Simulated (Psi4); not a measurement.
# NSF3 (thiazyl trifluoride) at r2SCAN/pcseg-2 (density fitting, sweep point 3)

What is the vertical ionisation energy of NSF3 (thiazyl trifluoride) at r2SCAN/pcseg-2 (density fitting, sweep point 3)? 

Program for the calculation: Psi4 1.11.

## 1. The structure to begin with

The species is NSF3 (5 atoms), meant as a singlet with charge 0. As SMILES, `N#S(F)(F)F`. The coordinates come from a PBE0-D4/def2-TZVP relaxation.

Bond lengths: N1–S2 1.409 Å, S2–F3 1.555 Å, S2–F4 1.555 Å, S2–F5 1.555 Å. Angles: N1–S2–F3 122.6°, N1–S2–F4 122.6°, N1–S2–F5 122.6°, F3–S2–F4 93.7°, F3–S2–F5 93.7°, F4–S2–F5 93.7°.

## 2. A single-point energy at r2SCAN/pcseg-2 (density fitting, sweep point 3)

File job.dat:

```
memory 1600 mb

molecule {
  N     -0.349630    -0.004150     1.591380
  S     -0.047340    -0.000560     0.215490
  F      1.023370    -0.939300    -0.408980
  F     -1.108620    -0.317610    -0.875740
  F      0.482210     1.261610    -0.522150
  units angstrom
  symmetry c1
}

set basis pcseg-2
set puream true
set scf_type df
set dft_radial_points 99
set dft_spherical_points 590

e_tot, wfn = energy('r2scan', return_wfn=True)
print_variables()
```

Launch:

```console
$ psi4 -n 1 job.dat job.out
```

job.out:

```text
[...]
  Running in c1 symmetry.
[...]
  Nuclear repulsion =  284.226728899419811
[...]
  Multiplicity = 1
[...]
  Nalpha       = 25
  Nbeta        = 25
[...]
    Number of basis functions: 154
[...]
   @DF-RKS iter   1:  -751.96794593846266    7.14914e-01   6.51664e-03 ADIIS/DIIS
[...]
   @DF-RKS iter   9:  -752.36959475794652   -9.64656e-09   5.50349e-07 DIIS
[...]
    Orbital Energies [Eh]
    ---------------------
    Doubly Occupied:
       1A    -88.801518     2A    -24.580594     3A    -24.580584
       4A    -24.580582     5A    -14.189742     6A     -8.100967
       7A     -6.045238     8A     -6.045238     9A     -6.041985
      10A     -1.332414    11A     -1.249873    12A     -1.249868
      13A     -0.939899    14A     -0.710497    15A     -0.611456
      16A     -0.611454    17A     -0.524624    18A     -0.504861
      19A     -0.504858    20A     -0.459271    21A     -0.459268
      22A     -0.442747    23A     -0.375796    24A     -0.316293
      25A     -0.316291
[...]
  @DF-RKS Final Energy:  -752.36959475794652
   => Energetics <=
    Nuclear Repulsion Energy =            284.2267288994198111
    One-Electron Energy =               -1605.0852724650678738
    Two-Electron Energy =                 632.4272050774161471
    DFT Exchange-Correlation Energy =     -63.9382562697147065
    Empirical Dispersion Energy =           0.0000000000000000
    VV10 Nonlocal Energy =                  0.0000000000000000
    Total Energy =                       -752.3695947579465155
[...]
 Multipole Moments:
 ------------------------------------------------------------------------------------
     Multipole            Electronic (a.u.)      Nuclear  (a.u.)        Total (a.u.)
 ------------------------------------------------------------------------------------
 L = 1.  Multiply by 2.5417464519 to convert [e a0] to [Debye]
 Dipole X            :          0.5168455           -0.3438495            0.1729961
 Dipole Y            :          0.0061362           -0.0040747            0.0020615
 Dipole Z            :         -2.3524893            1.5651108           -0.7873785
 Magnitude           :                                                    0.8061618
[...]
```

Wall time 52 s (1 thread of Intel Xeon at 2.70GHz, shared host); peak memory 1.1 GiB.

## 3. The doublet cation, same level

File calc.dat:

```
memory 1.6 GB

molecule m {
  1 2
  N     -0.349630    -0.004150     1.591380
  S     -0.047340    -0.000560     0.215490
  F      1.023370    -0.939300    -0.408980
  F     -1.108620    -0.317610    -0.875740
  F      0.482210     1.261610    -0.522150
  symmetry c1
}

set {
  basis pcseg-2
  reference uks
  puream true
  scf_type df
  dft_radial_points 99
  dft_spherical_points 590
  maxiter 100
}

e_tot, wfn = energy('r2scan', return_wfn=True)
print_variables()
```

Launch:

```console
$ psi4 -n 1 calc.dat calc.out
```

calc.out:

```text
[...]
  Running in c1 symmetry.
[...]
  Nuclear repulsion =  284.226728899419811
[...]
  Multiplicity = 2
[...]
  Nalpha       = 25
  Nbeta        = 24
[...]
    Number of basis functions: 154
[...]
   @DF-UKS iter   1:  -751.63839299443043    1.04447e+00   5.17078e-03 DIIS/ADIIS
[...]
   @DF-UKS iter  11:  -751.91878392470880   -1.70842e-08   4.29754e-07 DIIS
[...]
   @S^2 Observed:                7.544093760E-01
[...]
    Orbital Energies [Eh]
    ---------------------
    Alpha Occupied:
       1A    -89.124810     2A    -24.866113     3A    -24.863003
       4A    -24.845785     5A    -14.560503     6A     -8.422597
       7A     -6.369566     8A     -6.365499     9A     -6.364127
      10A     -1.604999    11A     -1.522633    12A     -1.511227
      13A     -1.305332    14A     -0.986044    15A     -0.890425
      16A     -0.876617    17A     -0.796643    18A     -0.766704
      19A     -0.764801    20A     -0.732678    21A     -0.717519
      22A     -0.702069    23A     -0.696295    24A     -0.680735
      25A     -0.636845
    Alpha Virtual:
[...]
  @DF-UKS Final Energy:  -751.91878392470880
   => Energetics <=
    Nuclear Repulsion Energy =            284.2267288994198111
    One-Electron Energy =               -1590.4906622446342226
    Two-Electron Energy =                 617.8979752201423707
    DFT Exchange-Correlation Energy =     -63.5528257996368566
    Empirical Dispersion Energy =           0.0000000000000000
    VV10 Nonlocal Energy =                  0.0000000000000000
    Total Energy =                       -751.9187839247088050
[...]
 Multipole Moments:
 ------------------------------------------------------------------------------------
     Multipole            Electronic (a.u.)      Nuclear  (a.u.)        Total (a.u.)
 ------------------------------------------------------------------------------------
 L = 1.  Multiply by 2.5417464519 to convert [e a0] to [Debye]
 Dipole X            :          0.2510472           -0.3438495           -0.0928023
 Dipole Y            :         -0.0387322           -0.0040747           -0.0428069
 Dipole Z            :         -1.2347596            1.5651108            0.3303512
 Magnitude           :                                                    0.3457985
[...]
```

Wall time 91 s (1 thread of Intel Xeon at 2.70GHz, shared host); peak memory 1.1 GiB.

## 4. Results

At r2SCAN/pcseg-2 (density fitting, sweep point 3):

| quantity | value |
| --- | --- |
| singlet NSF3: total energy | -752.36959 Eh |
| singlet NSF3: dipole moment | 2.05 D |
| singlet NSF3: HOMO energy | -8.61 eV |
| singlet NSF3: LUMO energy | -2.04 eV |
| singlet NSF3: HOMO–LUMO gap | 6.57 eV |
| doublet cation: total energy | -751.91878 Eh |
| doublet cation: HOMO energy (highest over α and β) | -16.99 eV |
| doublet cation: LUMO energy (lowest over α and β) | -15.78 eV |
| doublet cation: ⟨S²⟩ | 0.754 |
| vertical ionisation energy (to the doublet cation) | 12.267 eV |

The vertical ionisation energy comes to 12.27 eV (1184 kJ/mol). The negative HOMO energy of the first species, 8.61 eV, lies 3.66 eV below that difference.
